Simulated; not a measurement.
Reactions of dimethyl carbonate (`COC(=O)OC`).

Calculated with an electronic-structure code (gas phase, PBE0-D4/def2-TZVP geometries, no zero-point term in ΔE). CCSD(T)/CBS is the MP2 limit (def2-TZVPP, def2-QZVPP) plus CCSD(T) − MP2 in def2-TZVPP, frozen cores. This one scheme is used for every species, atoms too. No spin–orbit coupling; open shells (•) take unrestricted orbitals. Spin–orbit coupling would lower the free atoms: a little for C, O. Each species was taken in one conformer, which may not be the lowest.

Q: Order these by ΔE at CCSD(T)/CBS, lowest first. (Best estimate.)
A. `COC(=O)OC` → 3 C• + 6 H• + 3 O•
B. `COC(=O)OC` → `[CH2]` (triplet) + `COC(=O)O`
C. `COC(=O)OC` + `CC(=N)S` → `C/N=C(\C)S` + `COC(=O)O`
D. `COC(=O)OC` → `CO[C]=O`• + `C[O]`•
E. `COC(=O)OC` → `COC(O)C=O`
F. `COC(=O)OC` → `C1OCOCO1`
G. `COC(=O)OC` + H₂O → `COC(=O)O` + CH₃OH

A: C (-3.2 kcal/mol), G (+4.1 kcal/mol), E (+21.8 kcal/mol), F (+27.8 kcal/mol), B (+93.6 kcal/mol), D (+108.8 kcal/mol), A (+1187.1 kcal/mol).

Largest T1 diagnostic: 0.020, for `CO[C]=O`•.

Wall-clock times of runs on species here (3 to 12 atoms): PBE0-D4/def2-TZVPP single point (11 runs), 0.2 to 6 s each; PBE0-D4/def2-TZVP vibrational analysis (8 runs), 0.8 s to 2.5 min each. They ran on 2 to 4 threads of various AMD EPYC and Arm Neoverse processors (where recorded). Some hosts were shared, and the program was a development build.
